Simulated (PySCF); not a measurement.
Isomers of C5H6O. Computed with TDDFT CAM-B3LYP/def2-SVPD, vertical, gas phase, core orbitals frozen in the response in PySCF. Geometries: GFN2-xTB; one conformer of each isolated species. Triplets are in the Tamm–Dancoff approximation.

A. `C=C/C=C/C=O`
B. `C=CC(=O)C=C`
C. `CC1=COC=C1`

Lowest singlet levels (six at most, fewer where fewer were computed) with oscillator strengths:

1. 6.23 eV (f 0.149); 6.39 eV (f 0.000); 6.92 eV (f 0.007); 6.97 eV (f 0.008); 7.28 eV (f 0.030); 7.68 eV (f 0.003); T1 4.05 eV
2. 3.41 eV (f 0.000); 5.52 eV (f 0.010); 5.60 eV (f 0.489); 6.74 eV (f 0.000); 7.08 eV (f 0.001); 7.14 eV (f 0.000); T1 2.98 eV
3. 3.69 eV (f 0.000); 5.18 eV (f 0.866); 6.83 eV (f 0.001); 7.10 eV (f 0.000); 7.17 eV (f 0.019); 7.23 eV (f 0.005); T1 2.79 eV

Task: Match each spectrum to its molecule.

Result: 1 = C, 2 = B, 3 = A.
- A: S1 at 3.69 eV, HOMO-1→LUMO (86%), HOMO-1→LUMO+3 (10%); Löwdin shares by element: HOMO carbon 79% or more (atoms not listed hold the other 21%); LUMO carbon 52% or more, oxygen 16% (atoms not listed hold the other 33%); HOMO -8.70 and LUMO -1.28 eV; point group Cs, 2 of its 6 listed states under f = 0.0005.
- B: S1 at 3.41 eV, HOMO→LUMO (96%); Löwdin shares by element: HOMO oxygen 63%, carbon 30% or more; LUMO carbon 51% or more, oxygen 17% (atoms not listed hold the other 32%); HOMO -8.97 and LUMO -1.27 eV; point group C2v, 3 of its 6 listed states under f = 0.0005.
- C: S1 at 6.23 eV, HOMO→LUMO (97%); Löwdin shares by element: HOMO carbon 82% or more (atoms not listed hold the other 18%); LUMO (one of a set within 0.03 eV) carbon 52% or more, oxygen 20% (atoms not listed hold the other 28%); HOMO -7.78 and LUMO 1.43 eV; point group Cs, 1 of its 6 listed states under f = 0.0005.

Cost: 3 timed runs behind this (TDDFT CAM-B3LYP/def2-SVPD; inputs of 12 atoms) needed 19 to 24 s of wall time each, on one thread of Arm Neoverse V1 (where recorded). Some hosts were shared with other jobs.
